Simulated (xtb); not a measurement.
**C3H6O (SMILES C[C](C)[O]): GFN2-xTB**

Aim: the energy change on altering one bond length of C3H6O at GFN2-xTB, from 2 runs. 

The results are computed with xtb 6.7.1.

9 further runs of the same task are left out: 9 set aside as unsound or not needed.

**1. Starting point**

C3H6O has 10 atoms, charge 0, and is taken as a triplet. As SMILES, `C[C](C)[O]`. The coordinates come from a GFN2-xTB relaxation.

Bond lengths: C1–C2 1.536 Å, C2–C3 1.536 Å, C2–O4 1.285 Å, C1–H5 1.087 Å, C1–H6 1.095 Å, C1–H7 1.086 Å, C3–H8 1.086 Å, C3–H9 1.086 Å, C3–H10 1.094 Å. Some angles: C1–C2–C3 110.0°, C1–C2–O4 117.7°, C3–C2–O4 117.6°, C2–C1–H5 107.5°, C2–C1–H6 111.5°, C2–C1–H7 108.8°, C2–C3–H8 108.8°, C2–C3–H9 107.5°, C2–C3–H10 111.5°, H5–C1–H6 109.1°.

**2. Energy and forces at GFN2-xTB**

Input file struc.tmol:

```
$coord
     -1.822451874589      1.375550543376     -0.742908031374  c
      0.093994977439     -0.769628758776     -1.125577571611  c
      1.983532129452     -0.819763192863      1.076765945812  c
     -0.744325325968     -2.897951703897     -1.939047976479  o
     -3.030043560009      1.425741669246     -2.402767870200  h
     -2.990283722347      1.060249739483      0.935017589204  h
     -0.801527335760      3.145694798836     -0.545185986955  h
      2.889674703471      1.017541929066      1.210917603399  h
      3.371441481684     -2.275362534878      0.664238732806  h
      1.049969629365     -1.262072489593      2.868528668137  h
$end
```

The run is started by

```
$ xtb struc.tmol --grad --gfn 2 -u 2 --json > out.txt 2> xtb.err
```

Output:

```text
* xtb version 6.7.1
[...]
          :  # basis functions                  22          :
[...]
          :  # electrons                        24          :
[...]
          :  Hamiltonian                  GFN2-xTB          :
[...]
          :  net charge                          0          :
          :  unpaired electrons                  2          :
[...]
   *** convergence criteria satisfied after 10 iterations ***
[...]
         ::                     SUMMARY                     ::
         :::::::::::::::::::::::::::::::::::::::::::::::::::::
         :: total energy             -13.383467553251 Eh    ::
         :: gradient norm              0.000174117572 Eh/a0 ::
         :: HOMO-LUMO gap              9.960815943426 eV    ::
         ::.................................................::
         :: SCC energy               -13.531542085522 Eh    ::
         :: -> isotropic ES            0.020003398298 Eh    ::
         :: -> anisotropic ES          0.001311516390 Eh    ::
         :: -> anisotropic XC          0.004620663761 Eh    ::
         :: -> dispersion             -0.003931141662 Eh    ::
         :: repulsion energy           0.148074532271 Eh    ::
         :: add. restraining           0.000000000000 Eh    ::
         :: total charge               0.000000000000 e     ::
         :::::::::::::::::::::::::::::::::::::::::::::::::::::
[...]
        13        1.0000           -0.2716991              -7.3933 (HOMO)
        14                          0.0943542               2.5675 (LUMO)
[...]
     #   Z          covCN         q      C6AA      α(0)
     1   6 c        3.751    -0.086    22.208     6.720
     2   6 c        2.803     0.099    25.799     8.321
     3   6 c        3.751    -0.086    22.208     6.720
     4   8 o        0.856    -0.313    20.017     5.998
     5   1 h        0.925     0.073     2.058     2.243
     6   1 h        0.924     0.060     2.200     2.319
     7   1 h        0.925     0.061     2.189     2.314
     8   1 h        0.925     0.061     2.189     2.313
     9   1 h        0.925     0.073     2.058     2.243
    10   1 h        0.924     0.060     2.199     2.319
[...]
molecular dipole:
                 x           y           z       tot (Debye)
 q only:        0.264       0.963       0.609
   full:        0.212       1.020       0.788       3.321
molecular quadrupole (traceless):
[...]
          | TOTAL ENERGY              -13.383467553251 Eh   |
          | GRADIENT NORM               0.000174117572 Eh/α |
          | HOMO-LUMO GAP               9.960815943426 eV   |
           -------------------------------------------------
[...]
```

Standard error:

```text
normal termination of xtb
```

Run time: 0.094 s. Hardware: 1 thread of AMD EPYC 7R43 (Zen 3), shared host.

**3. The distorted shape, same level**

Input file xtb.inp:

```
$chrg 0
$spin 2
$end
```

Input file mol.xyz:

```xyz
10

C     -1.46433400     0.74117500    -0.97582700
C     -0.45019400    -0.39400500    -1.17832700
C      1.04964000    -0.43380000     0.56980000
O     -0.89381400    -1.52026500    -1.60879700
H     -2.10336400     0.76773500    -1.85418700
H     -2.08232400     0.57432500    -0.08790700
H     -0.92408400     1.67789500    -0.87119700
H      1.52915000     0.53846000     0.64079000
H      1.78409000    -1.20407000     0.35150000
H      0.55562000    -0.66786000     1.51796000
```

The run is started by

```
$ xtb --grad -I xtb.inp --gfn2 --json -- mol.xyz | tee out.txt
```

Output:

```text
* xtb version 6.7.1
[...]
          :  # basis functions                  22          :
[...]
          :  # electrons                        24          :
[...]
          :  Hamiltonian                  GFN2-xTB          :
[...]
          :  net charge                          0          :
          :  unpaired electrons                  2          :
[...]
   *** convergence criteria satisfied after 11 iterations ***
[...]
         ::                     SUMMARY                     ::
         :::::::::::::::::::::::::::::::::::::::::::::::::::::
         :: total energy             -13.321655097486 Eh    ::
         :: gradient norm              0.133834502268 Eh/a0 ::
         :: HOMO-LUMO gap              1.577142750215 eV    ::
         ::.................................................::
         :: SCC energy               -13.456836966887 Eh    ::
         :: -> isotropic ES            0.019036228381 Eh    ::
         :: -> anisotropic ES          0.002390608257 Eh    ::
         :: -> anisotropic XC          0.008122341035 Eh    ::
         :: -> dispersion             -0.003813559092 Eh    ::
         :: repulsion energy           0.135181869401 Eh    ::
         :: add. restraining           0.000000000000 Eh    ::
         :: total charge              -0.000000000000 e     ::
         :::::::::::::::::::::::::::::::::::::::::::::::::::::
[...]
        13        1.0000           -0.3058017              -8.3213 (HOMO)
        14                         -0.2478428              -6.7441 (LUMO)
[...]
     #   Z          covCN         q      C6AA      α(0)
     1   6 C        3.748    -0.096    22.398     6.750
     2   6 C        1.882     0.100    28.629     8.642
     3   6 C        2.826    -0.105    30.636     9.070
     4   8 O        0.855    -0.298    19.740     5.957
     5   1 H        0.925     0.081     1.964     2.192
     6   1 H        0.924     0.072     2.069     2.249
     7   1 H        0.925     0.061     2.183     2.311
     8   1 H        0.925     0.062     2.172     2.305
     9   1 H        0.925     0.066     2.127     2.281
    10   1 H        0.924     0.055     2.256     2.349
[...]
molecular dipole:
                 x           y           z       tot (Debye)
 q only:        0.224       0.965       0.625
   full:        0.117       0.984       0.810       3.253
molecular quadrupole (traceless):
[...]
          | TOTAL ENERGY              -13.321655097486 Eh   |
          | GRADIENT NORM               0.133834502268 Eh/α |
          | HOMO-LUMO GAP               1.577142750215 eV   |
           -------------------------------------------------
[...]
```

Standard error:

```text
normal termination of xtb
```

Wall time 0.099 s (1 thread of AMD EPYC 7R43 (Zen 3), shared host).

**4. What came out**

Level: GFN2-xTB.

```
                                                         quantity          value
                                        first shape: total energy   -13.38347 Eh
                                       first shape: dipole moment         3.32 D
                         first shape: HOMO energy (partly filled)       -7.39 eV
                                         first shape: LUMO energy        2.57 eV
                                   first shape: dispersion energy  -10.32 kJ/mol
                            first shape: largest force on an atom     0.005 eV/Å
                      first shape: mean polarisability (D4 model)     41.5 bohr³
                                    distorted shape: total energy   -13.32166 Eh
                                   distorted shape: dipole moment         3.25 D
                     distorted shape: HOMO energy (partly filled)       -8.32 eV
                                     distorted shape: LUMO energy       -6.74 eV
                               distorted shape: dispersion energy  -10.01 kJ/mol
                        distorted shape: largest force on an atom     4.740 eV/Å
                  distorted shape: mean polarisability (D4 model)     44.1 bohr³
energy change with the C2–C3 bond stretched from 1.536 to 2.304 Å       1.682 eV
```

**Reading.** With the C2–C3 bond stretched from 1.536 to 2.304 Å the energy rises by 1.68 eV (162 kJ/mol). Mulliken charges (first shape) run from -0.31 on O4 to +0.10 on C2.
